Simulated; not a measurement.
Caution: the restricted solution is unstable towards spin-unrestricted or complex orbitals, so a lower solution exists and this singlet may not be the ground state. This singlet is an excited state, 0.97 eV above the relaxed triplet at the level frozen-core CCSD(T) with HF/cc-pV5Z and the correlation energy extrapolated as X^-3 from cc-pVQZ and cc-pV5Z.

Method: B3LYP-D3(BJ)/def2-TZVP. No frequencies were computed at this level.

Input:
```yaml
crystal:
  periodic: [false, false, false]
  atoms:
    - { symbol: O, position_ang: [0.733602, -0.000004, -0.000003] }
    - { symbol: S, position_ang: [-0.733602, 0.000004, 0.000003] }
basis:
  gaussian: { orbitals: def2-tzvp }
hamiltonian:
  xc: b3lyp
  dispersion: d3bj
relax:
  max_steps: 150
```

Output:

```
Functional definition: B3LYP
422 factors; their error is unknown
mean field evaluation 1: about -12876.3428 eV, gradient 5.3e1 eV
mean field evaluation 2: about -12843.1408 eV, gradient 1.3e2 eV
mean field evaluation 4: about -12881.3529 eV, gradient 3.6e0 eV
mean field evaluation 8: about -12881.4036 eV, gradient 1.4e-1 eV
mean field evaluation 16: about -12881.1506 eV, gradient 1.1e1 eV
mean field -12881.40358122 eV, -473.3828502809 hartree, gradient 1.9e-5 eV, S^2 0.000000; 1 other end points of the search recorded, 0 dependent functions left out
reference -12881.40373674 eV, -473.3828559963 hartree; 12, 12 occupied and 56, 56 virtual orbitals, 422 factors
relax step   1: F+E_penalty+E_count = -12881.43320810 eV  Δ(F+E_penalty+E_count) = +0.000e0 eV  max|allowed force component| = 1.331e0 eV/Å  Δτ_max = 0.0000 Å  (53 SCF iters, accepted)
these checks for a lower state are left out or cut short: starts, cluster_reference, orbital_swaps, neighbouring_geometries, increment
422 factors; their error is unknown
mean field evaluation 32: about -12881.4141 eV, gradient 9.2e-6 eV
mean field -12881.41414568 eV, -473.3832385177 hartree, gradient 9.2e-6 eV, S^2 0.000000; 0 other end points of the search recorded, 0 dependent functions left out
reference -12881.41430118 eV, -473.3832442320 hartree; 12, 12 occupied and 56, 56 virtual orbitals, 422 factors
relax step   2: F+E_penalty+E_count = -12881.44376899 eV  Δ(F+E_penalty+E_count) = -1.056e-2 eV  max|allowed force component| = 7.284e-1 eV/Å  Δτ_max = 0.0051 Å  (29 SCF iters, accepted)
these checks for a lower state are left out or cut short: starts, cluster_reference, orbital_swaps, neighbouring_geometries, increment
422 factors; their error is unknown
mean field -12881.41893296 eV, -473.3834144469 hartree, gradient 9.3e-6 eV, S^2 0.000000; 0 other end points of the search recorded, 0 dependent functions left out
reference -12881.41908842 eV, -473.3834201598 hartree; 12, 12 occupied and 56, 56 virtual orbitals, 422 factors
relax step   3: F+E_penalty+E_count = -12881.44855171 eV  Δ(F+E_penalty+E_count) = -4.783e-3 eV  max|allowed force component| = 3.700e-2 eV/Å  Δτ_max = 0.0063 Å  (30 SCF iters, accepted)
these checks for a lower state are left out or cut short: starts, cluster_reference, orbital_swaps, neighbouring_geometries, increment
422 factors; their error is unknown
mean field -12881.41894623 eV, -473.3834149345 hartree, gradient 9.4e-6 eV, S^2 0.000000; 0 other end points of the search recorded, 0 dependent functions left out
reference -12881.41910168 eV, -473.3834206474 hartree; 12, 12 occupied and 56, 56 virtual orbitals, 422 factors
relax step   4: F+E_penalty+E_count = -12881.44856472 eV  Δ(F+E_penalty+E_count) = -1.301e-5 eV  max|allowed force component| = 7.473e-4 eV/Å  Δτ_max = 0.0003 Å  (30 SCF iters, accepted)
422 factors; their error is unknown
mean field evaluation 64: about -12881.4189 eV, gradient 9.6e-4 eV
mean field -12881.41894623 eV, -473.3834149345 hartree, gradient 1.9e-5 eV, S^2 0.000000; 2 other end points of the search recorded, 0 dependent functions left out
reference -12881.41910168 eV, -473.3834206474 hartree; 12, 12 occupied and 56, 56 virtual orbitals, 422 factors
Total energy: -12881.44872018 eV, -473.3845091069 hartree
Atom 0 at     0.745411    -0.000004    -0.000003 Å, force     0.000747    -0.000000    -0.000000 eV/Å
Atom 1 at    -0.745411     0.000004     0.000003 Å, force    -0.000747     0.000000     0.000000 eV/Å
Dipole moment:    -0.327501     0.000002     0.000001 e Å
```

Cost: roughly 3 core-seconds.
